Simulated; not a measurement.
Input file:

```yaml
crystal:
  periodic: [false, false, false]
  atoms:
    - {symbol: Ge, position_ang: [0.000000, 0.010692, 0.271396]}
    - {symbol: C, position_ang: [0.000000, -0.110084, -1.624423]}
    - {symbol: H, position_ang: [0.000001, 1.490409, 0.700986]}
    - {symbol: H, position_ang: [1.251558, -0.684470, 0.832348]}
    - {symbol: H, position_ang: [-1.251558, -0.684469, 0.832348]}
    - {symbol: H, position_ang: [0.000000, 0.419749, -2.567788]}
basis:
  gaussian: {orbitals: STO-3G}
total_charge: 1
magnetization: {spin_polarized: true, initial_magnetization: 1}
hamiltonian: {pseudopotentials: {relativity: none}}
correlation: {method: bccd, electrons: all}
```

```sh
$ dft run in.yaml --threads 1 --pin off --events-out ev --progress --plain --max-ram 2393MiB
```

Log:

```
295 factors; integrals over basis functions are off by at most 3.0e-5 eV
mean field evaluation 1: about -56901.5183 eV, gradient 8.9e0 eV
mean field evaluation 2: about -56901.5217 eV, gradient 8.8e0 eV
mean field evaluation 4: about -56902.4304 eV, gradient 9.3e-1 eV
mean field evaluation 8: about -56902.4457 eV, gradient 5.0e-3 eV
mean field evaluation 16: about -56902.4433 eV, gradient 2.8e-1 eV
mean field evaluation 32: about -56902.2019 eV, gradient 1.3e0 eV
mean field evaluation 64: about -56901.9237 eV, gradient 1.2e0 eV
mean field evaluation 96: about -56899.8164 eV, gradient 3.0e0 eV
mean field evaluation 128: about -56902.4461 eV, gradient 1.0e-2 eV
mean field -56902.44565616 eV, -2091.1263080008 hartree, gradient 1.0e-6 eV, S^2 0.757838; 6 other end points of the search recorded, 0 dependent functions left out
determinant -56902.44565616 eV, -2091.1263080008 hartree, with singles and doubles -56905.25714500 eV, -2091.2296283101 hartree
determinant -56902.00453027 eV, -2091.1100969236 hartree, with singles and doubles -56904.82806591 eV, -2091.2138599445 hartree
determinant -56902.44565616 eV, -2091.1263080008 hartree, with singles and doubles -56905.25833743 eV, -2091.2296721312 hartree
determinant -56902.00453027 eV, -2091.1100969236 hartree, with singles and doubles -56904.83172589 eV, -2091.2139944463 hartree
reference -56902.44565616 eV, -2091.1263080008 hartree; 21, 20 occupied and 6, 7 virtual orbitals, 295 factors
second order -1.88230463 eV of doubles, -0.00000000 eV of singles
cycle   1  -2.80565210 eV  change    7.0e-3 eV  update   9.3e-3
cycle   2  -2.80247272 eV  change    3.2e-3 eV  update   1.7e-3
cycle   3  -2.80129067 eV  change    1.2e-3 eV  update   7.4e-4
cycle   4  -2.80118431 eV  change    1.1e-4 eV  update   3.1e-4
cycle   5  -2.80112498 eV  change    5.9e-5 eV  update   1.7e-4
cycle   6  -2.80116874 eV  change   -4.4e-5 eV  update   8.3e-5
cycle   7  -2.80116737 eV  change    1.4e-6 eV  update   3.6e-5
Total energy: -56905.24682353 eV, -2091.2292490030 hartree
```

Ran on 1 thread of Intel Xeon Platinum 8259CL, shared host: 4.3 s wall, 0.21 GiB peak host memory.
